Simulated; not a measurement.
`CC(C)(C)C=O` + H₂ → `CC(C)C=O` + CH₄ at 298.15 K and 1 bar (hydrogenolysis of a C–C bond).

Program: an electronic-structure code. Geometries: PBE0-D4/def2-TZVP. ΔE: electronic, gas phase. CBS: MP2 limit from def2 TZ/QZ plus the TZ coupled-cluster correction, frozen cores. This one scheme is used for every species. One conformer a species, not always the lowest.

| species | CCSD(T)/CBS energy (Eh) | H − E (kJ/mol) | S (J/(mol·K)) |
| --- | --- | --- | --- |
| `CC(C)(C)C=O` | -271.45682 | 391.2 | 348.2 |
| H₂ | -1.17544 | 35.1 | 130.4 |
| `CC(C)C=O` | -232.19217 | 314.9 | 322.4 |
| CH₄ | -40.46206 | 127.4 | 186.2 |

H − E and S are ideal-gas, rigid-rotor, harmonic terms from PBE0-D4/def2-TZVP, for one conformer and one mirror image of each species. For small species the MP2-based limit differs from directly extrapolated CCSD(T) by up to some mEh (0.8 for H₂); such offsets cancel only in part. 1 Eh = 2625.50 kJ/mol, R = 8.31446 J/(mol·K).

Task: By hand: ΔE, ΔH, ΔS and ΔG.

Result: ΔE = (-232.19217) + (-40.46206) − (-271.45682) − (-1.17544) = -0.02197 Eh = -57.7 kJ/mol. Δ(H − E) = 314.9 + 127.4 − 391.2 − 35.1 = 16.0, so ΔH = -41.7 kJ/mol. ΔS = 322.4 + 186.2 − 348.2 − 130.4 = 30.0 J/(mol·K). ΔG = -41.7 − 298.15 × (30.0)/1000 = -50.6 kJ/mol.

Task: By hand: the equilibrium constant, and the temperature at which ΔG would vanish if ΔH and ΔS stayed fixed.

Result: log₁₀ K = −ΔG/(RT ln 10) = 8.9. ΔH and −TΔS have one sign here, so there is no such temperature.

ΔH outweighs TΔS. A doubt of 5 kJ/mol in ΔE shifts log₁₀ K by 0.9 here. Other conformers and mirror images would add mixing entropy, several J/(mol·K) or more a flexible species. These are equilibria of isolated gas molecules and say nothing of rates. Largest T1 diagnostic: 0.012 (customary marks: 0.02 for closed shells, 0.045 for open ones).

Wall-clock times of runs on species here (2 to 16 atoms): PBE0-D4/def2-TZVP relaxation (4 runs), 0.15 to 34 s each on 2 to 4 threads, plus one NVIDIA H100 GPU for one of the runs; PBE0-D4/def2-TZVP vibrational analysis (4 runs), 0.15 s to 4.5 min each on 2 to 4 threads, plus one NVIDIA H100 GPU for one of the runs. They ran on AMD EPYC 7R13 or Intel Xeon Platinum 8375C (where recorded). Some hosts and some GPUs were shared with other jobs. The program was a development build.
